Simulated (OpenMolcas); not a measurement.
# A workflow on C2H6Si (SMILES C[Si]C)

Wanted: a single-point energy (HF/ANO-R0), then the energy (CASSCF(2,2)/ANO-R1), then the energy along one coordinate (CASPT2(2,2)/ANO-R1), then the energy along one coordinate (SC-NEVPT2(2,2)/ANO-R1), then the energy along one coordinate (MC-PDFT[tPBE](2,2)/ANO-R1) of C2H6Si. 

The calculation is run with OpenMolcas 26.06.

### 1 The molecule

C2H6Si has 9 atoms, charge 0, and is taken as a singlet. As SMILES, `C[Si]C`. The coordinates come from a PBE0-D4/def2-TZVP relaxation.

Bond lengths: C1–Si2 1.896 Å, Si2–C3 1.896 Å, C1–H4 1.102 Å, C1–H5 1.091 Å, C1–H6 1.095 Å, C3–H7 1.095 Å, C3–H8 1.091 Å, C3–H9 1.102 Å. Some angles: C1–Si2–C3 97.8°, Si2–C1–H4 105.3°, Si2–C1–H5 113.7°, Si2–C1–H6 114.0°, Si2–C3–H7 113.9°, Si2–C3–H8 113.7°, Si2–C3–H9 105.3°, H4–C1–H5 107.1°, H4–C1–H6 106.4°, H5–C1–H6 109.8°.

### 2 The energy at HF/ANO-R0 (sfX2C) (run 1)

Input file coord.xyz:

```xyz
9

C     -0.527400     1.047300    -0.805300
Si     0.896800    -0.199700    -0.912800
C      0.601900    -1.069400     0.746000
H     -1.430700     0.480400    -1.082200
H     -0.439700     1.875000    -1.511000
H     -0.703500     1.436700     0.202600
H     -0.455600    -1.193000     1.001000
H      1.117900    -2.026600     0.837300
H      1.028800    -0.397000     1.507100
```

Input file step1.inp:

```
&GATEWAY
  COORD
  coord.xyz
  BASIS
  ANO-R0
  GROUP
  NoSym

&SEWARD

&SCF
  PRORBITALS
  0

&LOCALISATION
  OCCUPIED
  FREEZE
  PIPEK-MEZEY

&LOCALISATION
  FILEORB
  $Project.LocOrb
  VIRTUAL
  PIPEK-MEZEY
```

The run is started by

```
$ export MOLCAS_MEM=1860
$ pymolcas step1.inp > step1.log
```

The log of the run, shortened:

```text
--- Start Module: gateway ---
[...]
--- Stop Module: gateway /rc=_RC_ALL_IS_WELL_ ---
[...]
      Basis functions           25
[...]
       Convergence after   9 Iterations
[...]
::    Total SCF energy                               -368.2563871701
[...]
      Total spin, S                                     0.0000000000
[...]
      Total electronic charge=   32.000000
      Total            charge=   -0.000000
[...]
      Dipole Moment (debye):
      Origin of the operator (angstrom)=    0.4325   -0.0978   -0.4358
                   X= -2.0016E-01               Y=  4.4106E-02               Z=  2.0532E-01           Total=  2.9011E-01
      Quadrupole Moment (debye*angstrom):
[...]
--- Start Module: localisation ---
[...]
--- Stop Module: localisation /rc=_RC_ALL_IS_WELL_ ---
--- Start Module: localisation ---
[...]
--- Stop Module: localisation /rc=_RC_ALL_IS_WELL_ ---
[...]
```

Wall time 1.7 s (1 thread of Intel Xeon 6975P-C (Granite Rapids), shared host); peak memory 0.38 GiB.

### 3 The energy at CASSCF(2,2)/ANO-R1 (sfX2C, RICD fitting) (run 2)

coord.xyz is that of step 2.

Input file step2.input:

```
&GATEWAY
Coord=coord.xyz
Basis=ANO-R0
Group=NoSym
&SEWARD
&RASSCF
FileOrb=$CurrDir/step1.LocOrb
Alter=2
1 12 16
1 17 18
Spin=1
Nactel=2 0 0
Inactive=15
Ras2=2
OrbListing=Nothing
>>> COPY $Project.RunFile RUNFIL1
>>> COPY $Project.RasOrb INPORB
&GATEWAY
Coord=coord.xyz
Basis=ANO-R1
Group=NoSym
RICD
&SEWARD
>>> COPY $Project.RunFile RUNFIL2
&EXPBAS
&RASSCF
FileOrb=$Project.ExpOrb
Spin=1
Nactel=2 0 0
Inactive=15
Ras2=2
OrbListing=Nothing
```

The run is started by

```
$ export MOLCAS_MEM=1860
$ pymolcas step2.input > step2.log
```

The log of the run, shortened:

```text
--- Start Module: gateway ---
[...]
      Basis functions           25
[...]
      Number of active orbitals                  2
[...]
      Spin quantum number                      0.0
[...]
      Active orbitals                            2
[...]
      Number of CSFs                             3
[...]
      Number of root(s) required                 1
[...]
      Convergence after 13 iterations
[...]
      printout of CI-coefficients larger than  0.05 for root  1
      energy=    -368.267485
      conf/sym  11     Coeff  Weight
             1  20   0.99540 0.99082
             3  02  -0.09579 0.00918
      Natural orbitals and occupation numbers for root  1
      sym 1:   1.981649   0.018351
      ************************************************************************************************************************
      *                                                    Final results                                                     *
[...]
::    RASSCF root number  1 Total energy:   -368.26748480
[...]
      Basis functions           76
[...]
      Convergence after 15 iterations
[...]
::    RASSCF root number  1 Total energy:   -368.79314646
[...]
      Total electronic charge=   32.000000
      Total            charge=   -0.000000
[...]
```

Run time: 5.1 s. Hardware: 1 thread of Intel Xeon 6975P-C (Granite Rapids), shared host; peak memory 0.38 GiB.

### 4 The energy along one coordinate at CASPT2(2,2)/ANO-R1 (sfX2C, RICD fitting, ipea shift 0.25 Eh, pt2 variant SS) (run 3)

Input file step3.inp:

```
>>> EXPORT MOLCAS_PRINT=2
>>> COPY $CurrDir/step2.RasOrb $Project.RasOrb
>>> ForEach K in (1, 2, 3, 4, 5, 6, 7, 8, 9)
&gateway
coord=$CurrDir/point$K.xyz
basis=ANO-R1
group=NoSym
ricd
&seward
&rasscf
fileorb=$Project.RasOrb
spin=1
nactel=2 0 0
inactive=15
ras2=2
orblisting=Nothing
&caspt2
imaginary=0.2
frozen=7
>>> EndDo
```

The run is started by

```
$ export MOLCAS_MEM=1860
$ pymolcas step3.inp > step3.log
```

The log of the run:

```text
--- Start Module: gateway ---

                                              &GATEWAY

                       available to each process: 1.9 GB of memory, 1 thread

++    Symmetry information:
      ---------------------

                    Character Table for C1

                             E
                    a        1  x, y, xy, Rz, z, xz, Ry, yz, Rx, I
--

++    Basis set information:
      ----------------------

      Basis set label: C.ANO-R...3S2P1D.

      Electronic valence basis set:
      ------------------
      Associated Effective Charge   6.000000 au
      Associated Actual Charge      6.000000 au
      Nuclear Model: Finite nucleus - Gaussian distribution
        Gaussian exponent, Xi/bohr**(-2):  6.80775E+08

      Shell  nPrim  nBasis  Cartesian Spherical Contaminant
         s      12       3        X
         p       7       2        X
         d       3       1                 X

      Basis set label: SI.ANO-R...4S3P1D.

      Electronic valence basis set:
      ------------------
      Associated Effective Charge  14.000000 au
      Associated Actual Charge     14.000000 au
      Nuclear Model: Finite nucleus - Gaussian distribution
        Gaussian exponent, Xi/bohr**(-2):  4.34677E+08

      Shell  nPrim  nBasis  Cartesian Spherical Contaminant
         s      16       4        X
         p      11       3        X
         d       7       1                 X

      Basis set label: C.ANO-R...3S2P1D.

      Electronic valence basis set:
      ------------------
      Associated Effective Charge   6.000000 au
      Associated Actual Charge      6.000000 au
      Nuclear Model: Finite nucleus - Gaussian distribution
        Gaussian exponent, Xi/bohr**(-2):  6.80775E+08

      Shell  nPrim  nBasis  Cartesian Spherical Contaminant
         s      12       3        X
         p       7       2        X
         d       3       1                 X

      Basis set label: H.ANO-R...2S1P.

      Electronic valence basis set:
      ------------------
      Associated Effective Charge   1.000000 au
      Associated Actual Charge      1.000000 au
      Nuclear Model: Finite nucleus - Gaussian distribution
        Gaussian exponent, Xi/bohr**(-2):  2.12482E+09

      Shell  nPrim  nBasis  Cartesian Spherical Contaminant
         s       7       2        X
         p       4       1        X
--

++    Molecular structure info:
      -------------------------

                    ************************************************
                    **** Cartesian Coordinates / bohr, angstrom ****
                    ************************************************

     Center  Label                x              y              z                     x              y              z
        1      C1              -1.166775       1.872337      -1.573949             -0.617431       0.990798      -0.832898
        2      SI2              1.524572      -0.484152      -1.777095              0.806769      -0.256202      -0.940398
        3      C3               0.967292      -2.127646       1.357583              0.511869      -1.125902       0.718402
[... 5 lines of this table left out ...]
        9      H9               1.774016      -0.856995       2.795854              0.938769      -0.453502       1.479502

                    ***************************************
                    *    InterNuclear Distances / bohr    *
                    ***************************************

               1 C1            2 SI2           3 C3            4 H4            5 H5            6 H6
    1 C1       0.000000
    2 SI2      3.582968        0.000000
    3 C3       5.398888        3.582993        0.000000
    4 H4       1.874608        4.459497        5.853866        0.000000
[... 4 lines of this table left out ...]
    9 H9       5.932342        4.594898        2.081822        6.826300        7.659199        5.366636

               7 H7            8 H8            9 H9
    7 H7       0.000000
    8 H8       3.379171        0.000000
    9 H9       3.323553        3.333729        0.000000

                    *******************************************
                    *    InterNuclear Distances / angstrom    *
                    *******************************************

               1 C1            2 SI2           3 C3            4 H4            5 H5            6 H6
    1 C1       0.000000
    2 SI2      1.896025        0.000000
    3 C3       2.856969        1.896038        0.000000
    4 H4       0.992000        2.359864        3.097733        0.000000
[... 4 lines of this table left out ...]
    9 H9       3.139260        2.431515        1.101653        3.612322        4.053073        2.839901

               7 H7            8 H8            9 H9
    7 H7       0.000000
    8 H8       1.788180        0.000000
    9 H9       1.758749        1.764134        0.000000

                    **************************************
                    *    Valence Bond Angles / degree    *
                    **************************************
                          Atom centers                 Phi
                      4 H4       1 C1       5 H5       107.07
                      4 H4       1 C1       6 H6       106.41
                      5 H5       1 C1       6 H6       109.79
                      7 H7       3 C3       8 H8       109.77
                      7 H7       3 C3       9 H9       106.40
                      8 H8       3 C3       9 H9       107.12
--

            Nuclear Potential Energy             98.16590254 au

--- Stop Module: gateway /rc=_RC_ALL_IS_WELL_ ---

--- Start Module: seward ---

                                              &SEWARD

[... 128 lines left out ...]
      Convergence after 12 iterations
[... 12 lines left out ...]
      conf/sym  11     Coeff  Weight
[... 14 lines left out ...]
      RASSCF energy for state  1                   -368.78233517
[... 42 lines left out ...]
      Dipole Moment (debye):
[... 107 lines left out ...]
      Imaginary shift                            0.20
[... 51 lines left out ...]
      Total energy:            -369.1527484456
[... 294 lines left out ...]
                                         RASSCF iterations: Energy and convergence statistics
[... 21 lines left out ...]
      energy=    -368.793150
[... 11 lines left out ...]
++    Final optimization conditions:
[... 17 lines left out ...]
      Von Neumann Entropy (Root   1) =  0.07091
[... 94 lines left out ...]
 ###    WARNING: User changed nr of frozen orbitals.                         ###
[... 89 lines left out ...]
      Reference energy:        -368.7931495274
[... 228 lines left out ...]
      Nuclear repulsion energy =   97.30342573
[... 89 lines left out ...]
      printout of CI-coefficients larger than  0.05 for root  1
[... 9 lines left out ...]
      *                                                    Final results                                                     *
[... 19 lines left out ...]
::    RASSCF root number  1 Total energy:   -368.78913729
[... 83 lines left out ...]
      Spin density orbitals for root   1 are written to the SPDORB.1 file
[... 99 lines left out ...]
  FINAL CASPT2 RESULT:
[... 29 lines left out ...]
::    CASPT2 Root  1     Total energy:   -369.15813987
[... 287 lines left out ...]
      Note: transformation to natural orbitals
[... 8 lines left out ...]
      Natural orbitals and occupation numbers for root  1
[... 20 lines left out ...]
      Final state energy(ies):
[... 85 lines left out ...]
      Natural orbitals for root   1 are written to the RASORB.1 file
[... 72 lines left out ...]
 Compute H0 matrices for state    1
[... 34 lines left out ...]
      Reference weight:           0.87271
[... 299 lines left out ...]
      Convergence after 14 iterations
[... 12 lines left out ...]
      conf/sym  11     Coeff  Weight
[... 14 lines left out ...]
      RASSCF energy for state  1                   -368.73832072
[... 42 lines left out ...]
      Dipole Moment (debye):
[... 107 lines left out ...]
      Imaginary shift                            0.20
[... 50 lines left out ...]
      Total energy:            -369.1037827758
[... 291 lines left out ...]
                                         RASSCF iterations: Energy and convergence statistics
[... 21 lines left out ...]
      energy=    -368.702422
[... 11 lines left out ...]
++    Final optimization conditions:
[... 17 lines left out ...]
      Von Neumann Entropy (Root   1) =  0.37540
[... 94 lines left out ...]
 ###    WARNING: User changed nr of frozen orbitals.                         ###
[... 87 lines left out ...]
      Reference energy:        -368.7024215976
[... 226 lines left out ...]
      Nuclear repulsion energy =   95.05128008
[... 89 lines left out ...]
      printout of CI-coefficients larger than  0.05 for root  1
[... 9 lines left out ...]
      *                                                    Final results                                                     *
[... 19 lines left out ...]
::    RASSCF root number  1 Total energy:   -368.67173689
[... 83 lines left out ...]
      Spin density orbitals for root   1 are written to the SPDORB.1 file
[... 97 lines left out ...]
  FINAL CASPT2 RESULT:
[... 29 lines left out ...]
::    CASPT2 Root  1     Total energy:   -369.03223850
[... 285 lines left out ...]
      Note: transformation to natural orbitals
[... 8 lines left out ...]
      Natural orbitals and occupation numbers for root  1
[... 20 lines left out ...]
      Final state energy(ies):
[... 85 lines left out ...]
      Natural orbitals for root   1 are written to the RASORB.1 file
[... 72 lines left out ...]
 Compute H0 matrices for state    1
[... 33 lines left out ...]
      Reference weight:           0.87284
[... 301 lines left out ...]
      Convergence after 13 iterations
[... 12 lines left out ...]
      conf/sym  11     Coeff  Weight
[... 14 lines left out ...]
      RASSCF energy for state  1                   -368.64003307
[... 42 lines left out ...]
      Dipole Moment (debye):
[... 35 lines left out ...]
      Atom A       Atom B       Bond Order | Atom A       Atom B       Bond Order
        C1           SI2            0.789  |   SI2          C3             0.780
      -------------------------------------------------------------------------------------
      NBO located      3.138 electrons involved in    2 bonds.
      NBO located      0.993 non-bonded electrons on atom C1
      NBO located      1.002 non-bonded electrons on atom SI2
      NBO located      1.000 non-bonded electrons on atom SI2
      NBO located      0.999 non-bonded electrons on atom SI2
      NBO located      0.999 non-bonded electrons on atom SI2
      NBO located      0.994 non-bonded electrons on atom SI2
      NBO located      0.989 non-bonded electrons on atom C3
      The remaining    8.408 electrons are to be considered as diffuse
--

--

      Average orbitals are written to the RASORB file
      Natural orbitals for root   1 are written to the RASORB.1 file
      Spin density orbitals for root   1 are written to the SPDORB.1 file

--- Stop Module: rasscf /rc=_RC_ALL_IS_WELL_ ---
--- Module rasscf spent 1 second ---

--- Start Module: caspt2 ---

                                              &CASPT2

                       available to each process: 1.9 GB of memory, 1 thread

 ###############################################################################
 ###    WARNING: User changed nr of frozen orbitals.                         ###
 ###############################################################################

++    Wave function specifications:
      -----------------------------

      Number of closed shell electrons          16
      Number of electrons in active shells       2
      Max number of holes in RAS1 space          0
      Max number of electrons in RAS3 space      0
      Number of inactive orbitals                8
      Number of active orbitals                  2
      Number of secondary orbitals              59
      Spin quantum number                      0.0
      State symmetry                             1
      Number of CSFs                             3
      Number of CASSCF root(s) available         1
      CASPT2 state passed to geometry opt.       1
      A file JOBMIX will be created
      This is a CASSCF or RASSCF reference function
--

++    Orbital specifications:
      -----------------------

      Symmetry species                           1
                                                 a
      Frozen orbitals                            7
      Inactive orbitals                          8
      Active orbitals                            2
      Secondary orbitals                        59
      Deleted orbitals                           0
      Number of basis functions                 76
--

++    CASPT2 specifications:
      ----------------------

      Type of calculation                        SS-CASPT2
      Fock operator                              state-specific
      IPEA shift                                 0.25
      Real shift                                 0.00
      Imaginary shift                            0.20
      The input orbitals will be transformed to quasi-canonical
--

--------------------------------------------------------------------------------
 Estimated memory requirements:
  POLY3 :                   250070
  RHS:                      396484
  SIGMA :                   377440
  PRPCTL:                        0
 Available workspace:    232486788

++ CASPT2 computation for group   1

********************************************************************************
 Multi-State initialization phase begins for group   1
--------------------------------------------------------------------------------
********************************************************************************
 Compute H0 matrices for state    1
--------------------------------------------------------------------------------
--------------------------------------------------------------------------------
 H0 matrices have been computed.

********************************************************************************
  CASPT2 EQUATION SOLUTION
--------------------------------------------------------------------------------

  Total nr of CASPT2 parameters:
   Before reduction:      186345
   After  reduction:      178704

 Variance of |WF0>:       1.0264726560

 The contributions to the second order correlation energy in atomic units.
-----------------------------------------------------------------------------------------------------------------------------
  IT.      VJTU        VJTI        ATVX        AIVX        VJAI        BVAT        BJAT        BJAI        TOTAL       RNORM
-----------------------------------------------------------------------------------------------------------------------------
   1    -0.000000   -0.000079    0.000000   -0.006800   -0.008294   -0.000246   -0.035908   -0.302264   -0.353592    0.001509
   2    -0.000000   -0.000081    0.000000   -0.006857   -0.008301   -0.000247   -0.035942   -0.302284   -0.353711    0.000240
   3    -0.000000   -0.000081    0.000000   -0.006860   -0.008301   -0.000247   -0.035943   -0.302283   -0.353714    0.000040
   4    -0.000000   -0.000081    0.000000   -0.006859   -0.008300   -0.000247   -0.035941   -0.302282   -0.353711    0.000004
-----------------------------------------------------------------------------------------------------------------------------

  FINAL CASPT2 RESULT:

      Reference energy:        -368.6400330669
      E2 (Non-variational):      -0.3537104939
      Shift correction:          -0.0028630108
      E2 (Variational):          -0.3565735048
      Total energy:            -368.9966065717
      Residual norm:              0.0000005227
      Reference weight:           0.87376

      Contributions to the CASPT2 correlation energy
      Active & Virtual Only:         -0.0002465588
      One Inactive Excited:          -0.0427999335
      Two Inactive Excited:          -0.3106640016

++ Denominators, etc.
--------------------------------------------------------------------------------------------------------------
 Report on small energy denominators, large coefficients, and large energy contributions.
CASE  SYMM ACTIVE-MIX  NON-ACTIVE INDICES          DENOMINATOR     RHS VALUE       COEFFICIENT     CONTRIBUTION
VJTU     1  Mu1.0001  In1.015                       0.21418341     -0.00000215      0.00346424     -0.00000001
BJAIP    1  Se1.018 In1.010 Se1.018 In1.015         1.09162381     -0.03802189      0.03399496     -0.00129255
BJAIP    1  Se1.018 In1.015 Se1.018 In1.015         0.79643249      0.04060616     -0.04825776     -0.00195956
BJAIP    1  Se1.020 In1.015 Se1.024 In1.015         1.05478430     -0.02783418      0.02562968     -0.00071338
BJAIP    1  Se1.024 In1.015 Se1.024 In1.015         1.18959623      0.04560544     -0.03742959     -0.00170699
BJAIP    1  Se1.018 In1.015 Se1.029 In1.015         1.20142762     -0.03104539      0.02515087     -0.00078082
--

   (Skipping property calculation,
    use PROP keyword to activate)
--

  Total CASPT2 energies:
::    CASPT2 Root  1     Total energy:   -368.99660657

  A NEW JOBIPH FILE NAMED 'JOBMIX' IS PREPARED.
********************************************************************************
--- Stop Module: caspt2 /rc=_RC_ALL_IS_WELL_ ---

>>> END FOREACH

.##################.
.# Happy landing! #.
.##################.

    Timing: Wall=31.43 User=27.41 System=3.82
```

Wall time 32 s (1 thread of Intel Xeon 6975P-C (Granite Rapids), shared host); peak memory 0.082 GiB.

The scan, from its lowest point:

| H4–C1 (Å) | energy (kJ/mol) |
| --- | --- |
| 0.992 | 26.7 |
| 1.102 | 0.0 |
| 1.212 | 12.6 |
| 1.377 | 65.7 |
| 1.598 | 155.3 |
| 1.873 | 256.3 |
| 2.204 | 343.1 |
| 2.644 | 405.4 |
| 3.305 | 436.7 |

[end of part 1 of 3]
